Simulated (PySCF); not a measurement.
# S2⁺: changing the method, part 2 of 4

PySCF 2.14.0; each run moves one setting of the base script, with the edits that it forces. Earlier steps stand in the parts before.

### Step 5. UHF

Run 3 changes SCF type: ROHF → UHF.

input.py

```python
from pyscf import gto, scf, mcscf

mol = gto.M(
    atom='S 0 0 0; S 0 0 1.863',
    basis='pcseg-1',
    charge=1,
    spin=1,
    verbose=4,
)
mf = scf.UHF(mol)
mf.kernel()
mc = mcscf.CASCI(mf, 6, 5)
mc.kernel()
mc.analyze()
mf.dip_moment()
print('orbital energies (hartree):', [e[max(0, n-3):n+3].round(4) for e, n in zip(mf.mo_energy, mol.nelec)])
```

On the command line:

```bash
$ python input.py
```

Log:

```text
PySCF version 2.14.0

[INPUT] verbose = 4
[INPUT] num. atoms = 2
[INPUT] num. electrons = 31
[INPUT] charge = 1
[INPUT] spin (= nelec alpha-beta = 2S) = 1
[INPUT] symmetry False subgroup None
[INPUT] Mole.unit = angstrom
[INPUT] Symbol           X                Y                Z      unit          X                Y                Z       unit  Magmom
[INPUT]  1 S      0.000000000000   0.000000000000   0.000000000000 AA    0.000000000000   0.000000000000   0.000000000000 Bohr   0.0
[INPUT]  2 S      0.000000000000   0.000000000000   1.863000000000 AA    0.000000000000   0.000000000000   3.520559770065 Bohr   0.0

nuclear repulsion = 72.7157090689855
number of shells = 6
number of NR pGTOs = 88
number of NR cGTOs = 36
basis = pcseg-1
ecp = {}

******** <class 'pyscf.scf.uhf.UHF'> ********
method = UHF
initial guess = minao
damping factor = 0
level_shift factor = 0
DIIS = <class 'pyscf.scf.diis.CDIIS'>
diis_start_cycle = 1
diis_space = 8
diis_damp = 0
SCF conv_tol = 1e-09
SCF conv_tol_grad = None
SCF max_cycles = 50
direct_scf = True
direct_scf_tol = 1e-13
number electrons alpha = 16  beta = 15
Set gradient conv threshold to 3.16228e-05
init E= -795.104190371759

[... the frontier-level lines of each cycle are left out ...]

cycle= 1 E= -794.577575340421  delta_E= 0.527  |g|= 0.273  |ddm|= 1.55
cycle= 2 E= -794.63655241664  delta_E= -0.059  |g|= 0.0815  |ddm|= 0.596
cycle= 3 E= -794.64088729406  delta_E= -0.00433  |g|= 0.02  |ddm|= 0.121
cycle= 4 E= -794.641390078789  delta_E= -0.000503  |g|= 0.00552  |ddm|= 0.0479
cycle= 5 E= -794.641434092938  delta_E= -4.4e-05  |g|= 0.00108  |ddm|= 0.0161
cycle= 6 E= -794.641435916385  delta_E= -1.82e-06  |g|= 0.00034  |ddm|= 0.00316
cycle= 7 E= -794.641436126224  delta_E= -2.1e-07  |g|= 7.8e-05  |ddm|= 0.00107
cycle= 8 E= -794.641436136973  delta_E= -1.07e-08  |g|= 1.02e-05  |ddm|= 0.000282
cycle= 9 E= -794.641436137129  delta_E= -1.56e-10  |g|= 1.44e-06  |ddm|= 3.99e-05
Extra cycle  E= -794.641436137132  delta_E= -2.96e-12  |g|= 5.81e-07  |ddm|= 3.2e-06
converged SCF energy = -794.641436137132  <S^2> = 0.76644374  2S+1 = 2.0163767

******** <class 'pyscf.mcscf.casci.CASCI'> ********
CAS (3e+2e, 6o), ncore = 13, nvir = 17
natorb = False
canonicalization = True
sorting_mo_energy = False
******** <class 'pyscf.fci.direct_spin1.FCISolver'> ********
max. cycles = 200
conv_tol = 1e-08
davidson only = False
linear dependence = 1e-12
level shift = 0.001
max iter space = 12
nroots = 1
pspace_size = 400
spin = None
Density matrix diagonal elements [1.98018989e+00 1.88526015e+00 1.00000000e+00 1.17772525e-01
 1.49406483e-02 1.83679276e-03]
CASCI converged
CASCI E = -794.668776807952  E(CI) = -7.31190516073036  S^2 = 0.7500000
Natural occ [1.98033530e+00 1.88526015e+00 1.00000000e+00 1.17772525e-01
 1.49406483e-02 1.69137660e-03]
Natural orbital (expansion on meta-Lowdin AOs) in CAS space
               #1        #2        #3        #4        #5
0 S 1s           0.00020  -0.00000  -0.00000  -0.00000   0.00018
0 S 2s          -0.00100   0.00000   0.00000   0.00000  -0.00178
0 S 3s           0.28127  -0.00000  -0.00000  -0.00000   0.24525
0 S 4s           0.04037  -0.00000  -0.00000  -0.00000   0.04621
0 S 2px          0.00000  -0.00544  -0.00105  -0.00443   0.00000
0 S 2py         -0.00000   0.00164  -0.00348   0.00134   0.00000
0 S 2pz          0.00533   0.00000   0.00000   0.00000  -0.00289
0 S 3px          0.00000   0.67048   0.20418   0.67300  -0.00000
0 S 3py          0.00000  -0.20242   0.67631  -0.20318  -0.00000
0 S 3pz         -0.63584  -0.00000   0.00000  -0.00000   0.59959
0 S 4px         -0.00000  -0.04012  -0.00138   0.06519   0.00000
0 S 4py         -0.00000   0.01211  -0.00457  -0.01968   0.00000
0 S 4pz          0.08638  -0.00000   0.00000  -0.00000   0.25891
0 S 3dxy         0.00694   0.00000  -0.00000   0.00000   0.00420
0 S 3dyz         0.00000  -0.02535  -0.02847   0.00973   0.00000
0 S 3dz^2       -0.08555   0.00000  -0.00000   0.00000  -0.10535
0 S 3dxz         0.00000   0.08396  -0.00860  -0.03222  -0.00000
0 S 3dx2-y2     -0.01045   0.00000  -0.00000   0.00000  -0.00632
1 S 1s           0.00020  -0.00000   0.00000  -0.00000  -0.00018
1 S 2s          -0.00100   0.00000  -0.00000   0.00000   0.00178
1 S 3s           0.28127  -0.00000  -0.00000  -0.00000  -0.24525
1 S 4s           0.04037  -0.00000  -0.00000  -0.00000  -0.04621
1 S 2px         -0.00000  -0.00544   0.00105   0.00443   0.00000
1 S 2py         -0.00000   0.00164   0.00348  -0.00134  -0.00000
1 S 2pz         -0.00533   0.00000  -0.00000  -0.00000  -0.00289
1 S 3px          0.00000   0.67048  -0.20418  -0.67300   0.00000
1 S 3py          0.00000  -0.20242  -0.67631   0.20318   0.00000
1 S 3pz          0.63584  -0.00000   0.00000   0.00000   0.59959
1 S 4px          0.00000  -0.04012   0.00138  -0.06519  -0.00000
1 S 4py         -0.00000   0.01211   0.00457   0.01968  -0.00000
1 S 4pz         -0.08638   0.00000  -0.00000   0.00000   0.25891
1 S 3dxy         0.00694  -0.00000   0.00000  -0.00000  -0.00420
1 S 3dyz        -0.00000   0.02535  -0.02847   0.00973  -0.00000
1 S 3dz^2       -0.08555   0.00000   0.00000   0.00000   0.10535
1 S 3dxz         0.00000  -0.08396  -0.00860  -0.03222   0.00000
1 S 3dx2-y2     -0.01045  -0.00000   0.00000  -0.00000   0.00632
               #6
0 S 1s           0.00007
0 S 2s          -0.00043
0 S 3s          -0.01685
0 S 4s          -0.22283
0 S 2px          0.00000
0 S 2py          0.00000
0 S 2pz          0.00028
0 S 3px         -0.00000
0 S 3py         -0.00000
0 S 3pz         -0.14411
0 S 4px         -0.00000
0 S 4py         -0.00000
0 S 4pz         -0.55267
0 S 3dxy        -0.00232
0 S 3dyz         0.00000
0 S 3dz^2        0.35190
0 S 3dxz         0.00000
0 S 3dx2-y2      0.00349
1 S 1s           0.00007
1 S 2s          -0.00043
1 S 3s          -0.01685
1 S 4s          -0.22283
1 S 2px         -0.00000
1 S 2py          0.00000
1 S 2pz         -0.00028
1 S 3px          0.00000
1 S 3py         -0.00000
1 S 3pz          0.14411
1 S 4px          0.00000
1 S 4py         -0.00000
1 S 4pz          0.55267
1 S 3dxy        -0.00232
1 S 3dyz         0.00000
1 S 3dz^2        0.35190
1 S 3dxz         0.00000
1 S 3dx2-y2      0.00349
<mo_coeff-mcscf|mo_coeff-hf>  1      1        1.00000000
<mo_coeff-mcscf|mo_coeff-hf>  2      2        1.00000000
<mo_coeff-mcscf|mo_coeff-hf>  3      3        0.99999947
<mo_coeff-mcscf|mo_coeff-hf>  4      4        0.99999945
<mo_coeff-mcscf|mo_coeff-hf>  5      7        0.99999944
<mo_coeff-mcscf|mo_coeff-hf>  6      10       0.99999948
<mo_coeff-mcscf|mo_coeff-hf>  7      8        1.00000000
<mo_coeff-mcscf|mo_coeff-hf>  8      9        1.00000000
<mo_coeff-mcscf|mo_coeff-hf>  9      5        0.99999992
<mo_coeff-mcscf|mo_coeff-hf>  10     6        1.00000000
<mo_coeff-mcscf|mo_coeff-hf>  11     11       0.99999996
<mo_coeff-mcscf|mo_coeff-hf>  12     12       0.99999996
<mo_coeff-mcscf|mo_coeff-hf>  13     13       0.99999992
<mo_coeff-mcscf|mo_coeff-hf>  14     14       1.00000000
<mo_coeff-mcscf|mo_coeff-hf>  15     15       1.00000000
<mo_coeff-mcscf|mo_coeff-hf>  16     16       1.00000000
<mo_coeff-mcscf|mo_coeff-hf>  17     17       1.00000000
<mo_coeff-mcscf|mo_coeff-hf>  18     18       1.00000000
<mo_coeff-mcscf|mo_coeff-hf>  19     19       1.00000000
<mo_coeff-mcscf|mo_coeff-hf>  20     21       0.99997978
<mo_coeff-mcscf|mo_coeff-hf>  21     20       0.99938690
<mo_coeff-mcscf|mo_coeff-hf>  22     22       0.99989907
<mo_coeff-mcscf|mo_coeff-hf>  23     23       0.99992421
<mo_coeff-mcscf|mo_coeff-hf>  24     24       0.99999299
<mo_coeff-mcscf|mo_coeff-hf>  25     25       0.99999732
<mo_coeff-mcscf|mo_coeff-hf>  26     27       0.99997978
<mo_coeff-mcscf|mo_coeff-hf>  27     26       0.99938690
<mo_coeff-mcscf|mo_coeff-hf>  28     28       0.99970362
<mo_coeff-mcscf|mo_coeff-hf>  29     30       0.99746795
<mo_coeff-mcscf|mo_coeff-hf>  30     29       1.00000000
<mo_coeff-mcscf|mo_coeff-hf>  31     32       0.99956228
<mo_coeff-mcscf|mo_coeff-hf>  32     31       1.00000000
<mo_coeff-mcscf|mo_coeff-hf>  33     33       0.99753057
<mo_coeff-mcscf|mo_coeff-hf>  34     35       0.99999732
<mo_coeff-mcscf|mo_coeff-hf>  35     34       0.99999299
<mo_coeff-mcscf|mo_coeff-hf>  36     36       0.99984196
** Largest CI components **
  [alpha occ-orbitals] [beta occ-orbitals]            CI coefficient
  [0 1 2]              [0 1]                           0.965955763845
  [0 2 3]              [0 3]                           0.227731691232
 ** Mulliken pop on meta-lowdin orthogonal AOs  **
 ** Mulliken pop  **
pop of  0 S 1s            2.00000
pop of  0 S 2s            1.99999
pop of  0 S 3s            1.83540
pop of  0 S 4s            0.00689
pop of  0 S 2px           1.99996
pop of  0 S 2py           1.99998
pop of  0 S 2pz           1.99998
pop of  0 S 3px           1.02482
pop of  0 S 3py           1.44107
pop of  0 S 3pz           1.11276
pop of  0 S 4px           0.00455
pop of  0 S 4py           0.01140
pop of  0 S 4pz           0.02210
pop of  0 S 3dxy          0.00032
pop of  0 S 3dyz          0.00590
pop of  0 S 3dz^2         0.02032
pop of  0 S 3dxz          0.01384
pop of  0 S 3dx2-y2       0.00073
pop of  1 S 1s            2.00000
pop of  1 S 2s            1.99999
pop of  1 S 3s            1.83540
pop of  1 S 4s            0.00689
pop of  1 S 2px           1.99996
pop of  1 S 2py           1.99998
pop of  1 S 2pz           1.99998
pop of  1 S 3px           1.02482
pop of  1 S 3py           1.44107
pop of  1 S 3pz           1.11276
pop of  1 S 4px           0.00455
pop of  1 S 4py           0.01140
pop of  1 S 4pz           0.02210
pop of  1 S 3dxy          0.00032
pop of  1 S 3dyz          0.00590
pop of  1 S 3dz^2         0.02032
pop of  1 S 3dxz          0.01384
pop of  1 S 3dx2-y2       0.00073
 ** Mulliken atomic charges  **
charge of    0S =      0.50000
charge of    1S =      0.50000
Mulliken spin population analysis on meta-Lowdin AOs:
 ** Mulliken pop on meta-lowdin orthogonal AOs  **
 ** Mulliken pop  **
pop of  0 S 1s           -0.00000
pop of  0 S 2s           -0.00000
pop of  0 S 3s            0.00009
pop of  0 S 4s            0.00016
pop of  0 S 2px           0.00000
pop of  0 S 2py           0.00001
pop of  0 S 2pz          -0.00000
pop of  0 S 3px           0.04168
pop of  0 S 3py           0.45732
pop of  0 S 3pz          -0.00158
pop of  0 S 4px           0.00000
pop of  0 S 4py           0.00002
pop of  0 S 4pz           0.00086
pop of  0 S 3dxy          0.00000
pop of  0 S 3dyz          0.00081
pop of  0 S 3dz^2         0.00054
pop of  0 S 3dxz          0.00007
pop of  0 S 3dx2-y2       0.00000
pop of  1 S 1s           -0.00000
pop of  1 S 2s           -0.00000
pop of  1 S 3s            0.00009
pop of  1 S 4s            0.00016
pop of  1 S 2px           0.00000
pop of  1 S 2py           0.00001
pop of  1 S 2pz          -0.00000
pop of  1 S 3px           0.04168
pop of  1 S 3py           0.45732
pop of  1 S 3pz          -0.00158
pop of  1 S 4px           0.00000
pop of  1 S 4py           0.00002
pop of  1 S 4pz           0.00086
pop of  1 S 3dxy          0.00000
pop of  1 S 3dyz          0.00081
pop of  1 S 3dz^2         0.00054
pop of  1 S 3dxz          0.00007
pop of  1 S 3dx2-y2       0.00000
 ** Mulliken atomic charges  **
charge of    0S =     15.50000
charge of    1S =     15.50000
spop of 0 S 1s         -0.00000
spop of 0 S 2s         -0.00000
spop of 0 S 3s          0.00009
spop of 0 S 4s          0.00016
spop of 0 S 2px         0.00000
spop of 0 S 2py         0.00001
spop of 0 S 2pz        -0.00000
spop of 0 S 3px         0.04168
spop of 0 S 3py         0.45732
spop of 0 S 3pz        -0.00158
spop of 0 S 4px         0.00000
spop of 0 S 4py         0.00002
spop of 0 S 4pz         0.00086
spop of 0 S 3dxy        0.00000
spop of 0 S 3dyz        0.00081
spop of 0 S 3dz^2       0.00054
spop of 0 S 3dxz        0.00007
spop of 0 S 3dx2-y2     0.00000
spop of 1 S 1s         -0.00000
spop of 1 S 2s         -0.00000
spop of 1 S 3s          0.00009
spop of 1 S 4s          0.00016
spop of 1 S 2px         0.00000
spop of 1 S 2py         0.00001
spop of 1 S 2pz        -0.00000
spop of 1 S 3px         0.04168
spop of 1 S 3py         0.45732
spop of 1 S 3pz        -0.00158
spop of 1 S 4px         0.00000
spop of 1 S 4py         0.00002
spop of 1 S 4pz         0.00086
spop of 1 S 3dxy        0.00000
spop of 1 S 3dyz        0.00081
spop of 1 S 3dz^2       0.00054
spop of 1 S 3dxz        0.00007
spop of 1 S 3dx2-y2     0.00000
Mulliken atomic spins:
spin of  0S =      0.50000
spin of  1S =      0.50000

WARN: System has nonzero charge 1; the dipole moment is origin-dependent.
Location of origin: [0. 0. 0.]

Dipole moment(X, Y, Z, Debye):  0.00000, -0.00000,  4.47419
orbital energies (hartree): [array([-0.8223, -0.7467, -0.6611, -0.325 , -0.1118,  0.0838]), array([-0.7999, -0.7373, -0.7028, -0.3119, -0.273 , -0.0962])]
```

Wall time 0.76 s (1 thread, shared host).

Result: E(SCF) = -794.641436 Eh (-0.1666 eV from the base), 9 cycles, E(CAS) − E(SCF) = -0.02734 Eh, ⟨S²⟩ = 0.766.

Natural occupations of the active orbitals: 1.98, 1.89, 1.00, 0.12, 0.01, 0.00. 2 lie more than 0.1 from a whole number, so several configurations matter.

(Part 2 of 4 ends here.)
